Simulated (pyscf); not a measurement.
## Four-centre exchange: HP=PH + water (H₂O) → HO–P=PH + hydrogen (H₂)

Gas phase, singlet surface, charge 0. Bonds broken: P1–H3, O5–H6. Bonds formed: P1–O5, H3–H6. Structures and frequencies: ωB97X-D3(BJ)/def2-SVP in PySCF.

Transition state (Å):

```xyz
7

P     -0.3260     0.8299     0.2281
P      0.5013     1.1808    -1.5749
H      0.6502    -0.2833     1.1074
H      0.7482    -0.1845    -1.9125
O     -1.0976    -0.8721     0.0751
H     -0.0919    -0.9084     0.8335
H     -1.9761    -0.8982     0.4900
```

One imaginary mode, 1706i cm⁻¹; descent along it reached the two sides named.

```tsv
bond	change	reactant side (Å)	saddle	product side
P1–H3	breaks	1.423	1.722	4.0
O5–H6	breaks	0.966	1.260	2.505
P1–O5	forms	2.8	1.875	1.661
H3–H6	forms	3.4	1.008	0.761
```

Electronic energies relative to the separated reactants (kcal/mol):

```tsv
level	barrier	reaction energy	reverse barrier
ωB97X-D3(BJ)/def2-TZVP	52.6	+1.5	51.1
PBE/def2-TZVP	42.3	+0.5	41.8
r²SCAN/def2-TZVP	45.5	-0.2	45.7
B3LYP-D3(BJ)/def2-TZVP	50.3	+1.1	49.2
PBE0-D3(BJ)/def2-TZVP	47.6	+2.6	45.1
M06-2X/def2-TZVP	52.3	+1.0	51.3
ωB97M-D3(BJ)/def2-TZVP	52.0	+2.0	50.1
HF/def2-TZVP	75.1	+6.9	68.2
```

With ωB97M-D3(BJ)/def2-TZVP energies and thermal terms (ideal gas, 1 atm, RRHO with modes under 100 cm⁻¹ raised to 100, one conformer, R ln 2 for chiral ones without a mode under 150 cm⁻¹), in kcal/mol:

```tsv
T (K)	ΔH‡	ΔG‡	ΔH	ΔG
298	49.5	59.5	-1.0	+0.8
600	49.7	69.6	+0.1	+2.3
900	50.5	79.4	+1.1	+3.1
1200	51.4	88.9	+1.8	+3.7
```

The same reactants have a lower exit, to HO–PH–PH₂ (barrier +19.4 kcal/mol at ωB97M-D3(BJ)/def2-TZVP, against +52.0 kcal/mol here). This is the saddle that the search found; another between the same sides may lie lower.
